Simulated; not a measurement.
## Nudged elastic band run: H6N3P

The input (input.yaml):

```yaml
crystal:
  periodic: [false, false, false]
  atoms:
    - { symbol: "N", position_ang: [-1.028303, -0.110644, -1.110361] }
    - { symbol: P, position_ang: [0.649009, -0.196594, -0.591879] }
    - { symbol: "N", position_ang: [0.259063, -1.312251, 0.740055] }
    - { symbol: "N", position_ang: [0.840169, 1.163562, 0.505181] }
    - { symbol: H, position_ang: [-1.154531, 0.594795, -1.861422] }
    - { symbol: H, position_ang: [-1.659335, 0.173847, -0.33395] }
    - { symbol: H, position_ang: [1.145345, -1.479469, 1.266097] }
    - { symbol: H, position_ang: [0.051861, -2.240691, 0.309598] }
    - { symbol: H, position_ang: [-0.004384, 1.306433, 1.095365] }
    - { symbol: H, position_ang: [0.984106, 2.049912, -0.015783] }
basis:
  gaussian: { orbitals: STO-3G }
hamiltonian:
  xc: { name: BHLYP }
  dispersion: d4
neb:
  order_check: false
  images: 7
  f_tol: 0.05
  max_iterations: 60
  final_atoms:
    - { symbol: "N", position_ang: [-1.17747054, 0.41552385, -0.85259222] }
    - { symbol: P, position_ang: [0.5127164, -0.08958463, -0.69531497] }
    - { symbol: "N", position_ang: [0.19520451, -1.46933974, 0.36855529] }
    - { symbol: "N", position_ang: [0.92576486, 1.05037878, 0.5960368] }
    - { symbol: H, position_ang: [-1.75465945, -0.21408594, -0.25382729] }
    - { symbol: H, position_ang: [-1.50217125, 0.21051542, -1.82039411] }
    - { symbol: H, position_ang: [0.30165878, -1.14227773, 1.35336904] }
    - { symbol: H, position_ang: [0.95804709, -2.16822404, 0.25123934] }
    - { symbol: H, position_ang: [0.06028711, 1.57756781, 0.84346284] }
    - { symbol: H, position_ang: [1.56362249, 1.77842623, 0.21236628] }
  initial_path:
    images:
      - { positions_ang: [[-1.028303, -0.110644, -1.110361], [0.649009, -0.196594, -0.591879], [0.259063, -1.312251, 0.740055], [0.840169, 1.163562, 0.505181], [-1.154531, 0.594795, -1.861422], [-1.659335, 0.173847, -0.33395], [1.145345, -1.479469, 1.266097], [0.051861, -2.240691, 0.309598], [-0.004384, 1.306433, 1.095365], [0.984106, 2.049912, -0.015783]] }
      - { positions_ang: [[-1.03883406, -0.06949254, -1.04491555], [0.60554469, -0.18209367, -0.55516726], [0.26573416, -1.32098246, 0.72664628], [0.84689951, 1.16663661, 0.51361494], [-1.19701078, 0.35903197, -1.84721017], [-1.58104987, 0.3952713, -0.49034536], [1.17287519, -1.49626721, 1.22765375], [0.05674857, -2.22924158, 0.28932182], [0.04130264, 1.27494996, 1.17020586], [0.91078995, 2.05108762, 0.0130967]] }
      - { positions_ang: [[-1.04936512, -0.02834108, -0.97947011], [0.56208039, -0.16759333, -0.51845551], [0.27240531, -1.32971392, 0.71323756], [0.85363001, 1.16971123, 0.52204887], [-1.23949057, 0.12326895, -1.83299835], [-1.50276473, 0.61669559, -0.64674072], [1.20040538, -1.51306541, 1.1892105], [0.06163615, -2.21779216, 0.26904564], [0.08698928, 1.24346691, 1.24504671], [0.8374739, 2.05226323, 0.0419764]] }
      - { positions_ang: [[-1.05989619, 0.01281038, -0.91402466], [0.51861608, -0.153093, -0.48174377], [0.27907647, -1.33844538, 0.69982883], [0.86036052, 1.17278584, 0.53048281], [-1.28197035, -0.11249408, -1.81878652], [-1.4244796, 0.83811989, -0.80313608], [1.22793557, -1.52986362, 1.15076726], [0.06652372, -2.20634275, 0.24876946], [0.13267592, 1.21198387, 1.31988757], [0.76415785, 2.05343885, 0.0708561]] }
      - { positions_ang: [[-1.07042725, 0.05396184, -0.84857921], [0.47515178, -0.13859267, -0.44503202], [0.28574762, -1.34717684, 0.68642011], [0.86709103, 1.17586045, 0.53891674], [-1.32445013, -0.3482571, -1.80457469], [-1.34619447, 1.05954418, -0.95953144], [1.25546576, -1.54666183, 1.11232401], [0.0714113, -2.19489333, 0.22849328], [0.17836256, 1.18050083, 1.39472843], [0.6908418, 2.05461446, 0.0997358]] }
      - { positions_ang: [[-1.09718807, 0.14435234, -0.84958247], [0.48454293, -0.12634066, -0.50760276], [0.26311185, -1.37771756, 0.60695391], [0.88175949, 1.14449003, 0.55319676], [-1.43200246, -0.31471431, -1.41688784], [-1.38518866, 0.84728699, -1.17474711], [1.01701402, -1.4455658, 1.17258526], [0.29307024, -2.18822601, 0.23417979], [0.1488437, 1.27976757, 1.25691203], [0.90903697, 1.98556741, 0.12789342]] }
      - { positions_ang: [[-1.1239489, 0.23474284, -0.85058572], [0.49393409, -0.11408865, -0.57017349], [0.24047607, -1.40825829, 0.5274877], [0.89642795, 1.11311961, 0.56747677], [-1.53955479, -0.28117152, -1.02920099], [-1.42418286, 0.6350298, -1.38996277], [0.77856227, -1.34446978, 1.23284652], [0.51472919, -2.18155868, 0.23986631], [0.11932484, 1.37903432, 1.11909563], [1.12723214, 1.91652035, 0.15605104]] }
      - { positions_ang: [[-1.15070972, 0.32513335, -0.85158897], [0.50332524, -0.10183664, -0.63274423], [0.21784029, -1.43879902, 0.4480215], [0.91109641, 1.0817492, 0.58175679], [-1.64710712, -0.24762873, -0.64151414], [-1.46317705, 0.42277261, -1.60517844], [0.54011052, -1.24337376, 1.29310778], [0.73638814, -2.17489136, 0.24555282], [0.08980598, 1.47830106, 0.98127923], [1.34542732, 1.84747329, 0.18420866]] }
      - { positions_ang: [[-1.17747054, 0.41552385, -0.85259222], [0.5127164, -0.08958463, -0.69531497], [0.19520451, -1.46933974, 0.36855529], [0.92576486, 1.05037878, 0.5960368], [-1.75465945, -0.21408594, -0.25382729], [-1.50217125, 0.21051542, -1.82039411], [0.30165878, -1.14227773, 1.35336904], [0.95804709, -2.16822404, 0.25123934], [0.06028711, 1.57756781, 0.84346284], [1.56362249, 1.77842623, 0.21236628]] }
```

Command:

```bash
$ dft run input.yaml --threads 1 --pin off --max-ram 2048MiB --backend cpu --events-out ev --progress --plain --runs-dir out
```

Output, in part (warnings, iteration lines, the closing report on the highest movable image, with atoms numbered from 0):

```
NEB end point (image 0): max|allowed force component| = 1.106e-2 eV/Å (the criterion of neb.relax_end_points is 1.000e-2)
NEB end point (image 8): max|allowed force component| = 7.000e-3 eV/Å (the criterion of neb.relax_end_points is 1.000e-2)
NEB iter   1: max|band force component| = 4.565e1 eV/Å  barrier→ = 14.3088 eV  barrier← = 14.4757 eV  Δτ_max = 0.1981 Å  (178 SCF iters)
NEB iter   2: max|band force component| = 2.686e1 eV/Å  barrier→ = 5.6153 eV  barrier← = 5.7823 eV  Δτ_max = 0.1963 Å  (185 SCF iters)
NEB iter   3: max|band force component| = 5.983e0 eV/Å  barrier→ = 0.9975 eV  barrier← = 1.1644 eV  Δτ_max = 0.1328 Å  (164 SCF iters)
NEB iter   4: max|band force component| = 3.164e0 eV/Å  barrier→ = 0.3221 eV  barrier← = 0.4890 eV  Δτ_max = 0.0929 Å  (169 SCF iters)
NEB iter   5: max|band force component| = 9.279e-1 eV/Å  barrier→ = 0.2056 eV  barrier← = 0.3726 eV  Δτ_max = 0.0573 Å  (169 SCF iters)
NEB iter   6: max|band force component| = 5.114e-1 eV/Å  barrier→ = 0.1993 eV  barrier← = 0.3663 eV  Δτ_max = 0.0447 Å  (174 SCF iters)
NEB iter   7: max|band force component| = 3.110e-1 eV/Å  barrier→ = 0.1962 eV  barrier← = 0.3632 eV  CI = image 3  Δτ_max = 0.1098 Å  (176 SCF iters)
NEB iter   8: max|band force component| = 1.770e-1 eV/Å  barrier→ = 0.1937 eV  barrier← = 0.3607 eV  CI = image 3  Δτ_max = 0.1645 Å  (162 SCF iters)
NEB iter   9: max|band force component| = 1.483e-1 eV/Å  barrier→ = 0.1856 eV  barrier← = 0.3525 eV  CI = image 3  Δτ_max = 0.2000 Å  (164 SCF iters)
NEB iter  10: max|band force component| = 2.073e-1 eV/Å  barrier→ = 0.1737 eV  barrier← = 0.3406 eV  CI = image 3  Δτ_max = 0.1002 Å  (160 SCF iters)
NEB iter  11: max|band force component| = 1.111e-1 eV/Å  barrier→ = 0.1681 eV  barrier← = 0.3351 eV  CI = image 3  Δτ_max = 0.1001 Å  (167 SCF iters)
NEB iter  12: max|band force component| = 1.504e-1 eV/Å  barrier→ = 0.1682 eV  barrier← = 0.3352 eV  CI = image 3  Δτ_max = 0.0499 Å  (168 SCF iters)
NEB iter  13: max|band force component| = 1.244e-1 eV/Å  barrier→ = 0.1679 eV  barrier← = 0.3349 eV  CI = image 3  Δτ_max = 0.0500 Å  (172 SCF iters)
NEB iter  14: max|band force component| = 6.461e-2 eV/Å  barrier→ = 0.1667 eV  barrier← = 0.3337 eV  CI = image 3  Δτ_max = 0.0500 Å  (166 SCF iters)
NEB iter  15: max|band force component| = 5.390e-2 eV/Å  barrier→ = 0.1665 eV  barrier← = 0.3334 eV  CI = image 3  Δτ_max = 0.0999 Å  (152 SCF iters)
NEB iter  16: max|band force component| = 7.258e-2 eV/Å  barrier→ = 0.1664 eV  barrier← = 0.3334 eV  CI = image 3  Δτ_max = 0.0500 Å  (143 SCF iters)
NEB iter  17: max|band force component| = 7.900e-2 eV/Å  barrier→ = 0.1664 eV  barrier← = 0.3334 eV  CI = image 3  Δτ_max = 0.0500 Å  (134 SCF iters)
NEB iter  18: max|band force component| = 6.068e-2 eV/Å  barrier→ = 0.1664 eV  barrier← = 0.3334 eV  CI = image 3  Δτ_max = 0.0499 Å  (136 SCF iters)
NEB iter  19: max|band force component| = 4.422e-2 eV/Å  barrier→ = 0.1664 eV  barrier← = 0.3334 eV  CI = image 3  Δτ_max = 0.0000 Å  (278 SCF iters)
Total energy: -13689.27177907 eV, -503.0714589592 hartree
Atom 0 at    -1.105756     0.173563    -0.785717 Å, force     0.000068    -0.000077     0.000499 eV/Å
Atom 1 at     0.658106     0.019339    -0.474272 Å, force    -0.000331    -0.000272    -0.000323 eV/Å
Atom 2 at     0.448025    -1.325942     0.674631 Å, force     0.000222    -0.000326     0.000181 eV/Å
Atom 3 at     0.802318     1.256827     0.762546 Å, force     0.000806     0.000407     0.000602 eV/Å
Atom 4 at    -1.403226    -0.679696    -1.313268 Å, force    -0.000140     0.000067    -0.000276 eV/Å
Atom 5 at    -1.217542     0.924963    -1.505130 Å, force    -0.000009     0.000030    -0.000212 eV/Å
Atom 6 at     1.347545    -1.853652     0.713538 Å, force    -0.000001     0.000062     0.000137 eV/Å
Atom 7 at    -0.216863    -2.009218     0.250050 Å, force    -0.000070     0.000239    -0.000179 eV/Å
Atom 8 at    -0.048347     1.245258     1.362691 Å, force    -0.000360    -0.000253    -0.000212 eV/Å
Atom 9 at     0.818740     2.197457     0.317832 Å, force    -0.000186     0.000123    -0.000217 eV/Å
Dipole moment:    -0.025167    -0.113603    -0.662332 e Å
```

The forces met the threshold. A vibrational analysis at the climbing image gives one clearly imaginary mode, 221i cm⁻¹: a first-order saddle point. Limits of this set-up: minimal basis.

Final band (atoms are numbered from 1 in the order of the input):

```
image  path coordinate (Å)  energy (kJ/mol)  dihedral H5–N1–P2–N4 (°)
    0                 0.00              0.0                        80
    1                 1.27              3.4                       101
    2                 2.53              7.0                       156
    3                 3.79             16.1                      -165
    4                 4.38             12.3                      -145
    5                 4.96              2.4                      -121
    6                 5.55             -8.4                      -100
    7                 6.13            -14.0                       -93
    8                 6.72            -16.1                       -94
```

Time of the run: 3.5 min on 1 thread of Arm Neoverse V1, with other jobs on the host, peak memory 0.092 GiB.
